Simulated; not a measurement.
**Molecular dynamics of C₂H₄F₂N₂**

input.yaml

```yaml
crystal:
  periodic: [false, false, false]
  atoms:
    - { symbol: F, position_ang: [0.616505, -2.070173, 0.300728] }
    - { symbol: C, position_ang: [0.696372, -0.774342, -0.22239] }
    - { symbol: F, position_ang: [1.843173, -0.664074, -0.971734] }
    - { symbol: "N", position_ang: [-0.617177, -0.266569, -0.893607] }
    - { symbol: C, position_ang: [-0.716935, 0.786249, 0.205227] }
    - { symbol: "N", position_ang: [0.574446, 0.344648, 0.928907] }
    - { symbol: H, position_ang: [-1.359938, -1.038844, -0.676459] }
    - { symbol: H, position_ang: [-1.62382, 0.720604, 0.847358] }
    - { symbol: H, position_ang: [-0.628295, 1.828331, -0.190807] }
    - { symbol: H, position_ang: [1.278158, 1.092475, 0.599634] }
magnetization:
  spin_polarized: true
basis:
  gaussian: { orbitals: STO-3G }
hamiltonian:
  xc: pbe
  dispersion: d4
md:
  timestep: 1.0
  n_steps: 212
  ensemble: nvt_nose_hoover
  temperature: 2000.0
  initial_velocities: maxwell_boltzmann
  seed: 109719
  nose_hoover: { tau: 300.0, chain_length: 1 }
  temperature_schedule:
    - { n_steps: 52, end_temperature: 2000.0 }
    - { n_steps: 159, end_temperature: 10.0 }
```

Command:

```bash
$ dft run input.yaml --threads 1 --pin off --max-ram 2048MiB --backend cpu --events-out ev --progress --plain --runs-dir out
```

It goes on from the last frame of an earlier run, with new velocities.

Output, in part (step lines, the closing report, with atoms numbered from 0):

```
md step     0: t =     0.00 fs  T =  2000.0 K (target 2000.0 K)  F+E_penalty+E_count = -10397.00742901 eV  E_kin = 2.068160 eV  conserved = -10394.93926902 eV  (26 SCF iters)
[... lines left out ...]
Total energy: -10396.04397796 eV, -382.0475694983 hartree
Atom 0 at     0.745616    -2.212434     0.196259 Å, force    -0.189628     2.290819     0.464137 eV/Å
Atom 1 at     0.691636    -0.798932    -0.099695 Å, force    -1.300791    -2.121533    -0.713629 eV/Å
Atom 2 at     1.745236    -0.594609    -0.992479 Å, force    -0.033688     0.558676     0.672888 eV/Å
Atom 3 at    -0.736373    -0.368395    -0.861000 Å, force     2.555251     1.810981     1.258817 eV/Å
Atom 4 at    -0.473971     0.970384     0.054600 Å, force    -6.495338     0.505044    -0.786520 eV/Å
Atom 5 at     0.402473     0.368633     1.081277 Å, force     2.614850    -2.295880    -0.315025 eV/Å
Atom 6 at    -1.407635    -0.912350    -0.229363 Å, force    -0.485343    -0.215500     0.628070 eV/Å
Atom 7 at    -1.585515     1.401994     0.452505 Å, force     3.304198    -1.247966    -0.648180 eV/Å
Atom 8 at    -0.086889     1.763316    -0.581164 Å, force     0.793741     0.683671    -0.695734 eV/Å
Atom 9 at     1.365979     0.902209     1.060142 Å, force    -0.763253     0.031688     0.135176 eV/Å
Dipole moment:     0.143729     0.177110     0.097274 e Å
```

The steps, from the saved trajectory:

```tsv
time (fs)	T (K)	potential energy less start (eV)	conserved less start (meV/atom)
0.0	2000	0.000	0.00
7.0	503	1.614	6.62
14.0	1211	0.827	1.05
21.0	1286	0.777	3.63
28.0	754	1.352	5.97
35.0	944	1.133	3.41
42.0	1157	0.965	8.36
49.0	1125	0.962	4.32
56.0	558	1.559	5.06
63.0	910	1.209	6.09
70.0	1355	0.718	2.48
77.0	748	1.390	6.23
84.0	1058	1.027	1.43
91.0	1485	0.587	1.02
98.0	590	1.577	6.56
105.0	1319	0.771	0.71
112.0	1095	1.040	3.73
119.0	1154	1.005	5.30
126.0	943	1.216	3.84
133.0	972	1.238	8.33
140.0	1138	1.033	4.17
147.0	814	1.392	5.70
154.0	1240	0.958	5.71
161.0	1396	0.781	3.34
168.0	848	1.375	5.42
175.0	1214	0.950	0.44
182.0	1175	1.012	2.28
189.0	983	1.235	4.73
196.0	1213	0.979	3.15
203.0	1159	1.024	3.08
210.0	860	1.340	5.61
```

All steps were run. The conserved energy wandered by up to 8.9 meV per atom (net 3.2 meV per atom), which is poor conservation. The schedule's set-point averaged 661 K over the second half and the system 1089 K, so it lags behind the ramp. A run of 0.21 ps of so small a system gives no equilibrium averages. Limits of this set-up: minimal basis.

The same pairs are bonded in the first frame and the last. Pairs count as bonded within 1.25 times the sum of covalent radii (0.12 Å more for H–H).

Last frame:

```xyz
10
Properties=species:S:1:pos:R:3
F 0.746 -2.212 0.196
C 0.692 -0.799 -0.100
F 1.745 -0.595 -0.993
N -0.736 -0.368 -0.861
C -0.474 0.970 0.055
N 0.403 0.369 1.081
H -1.408 -0.912 -0.229
H -1.585 1.402 0.453
H -0.087 1.763 -0.581
H 1.366 0.902 1.060
```

Time of the run: 9.5 min on 1 thread of Arm Neoverse V2, on a shared host, peak memory 0.11 GiB.
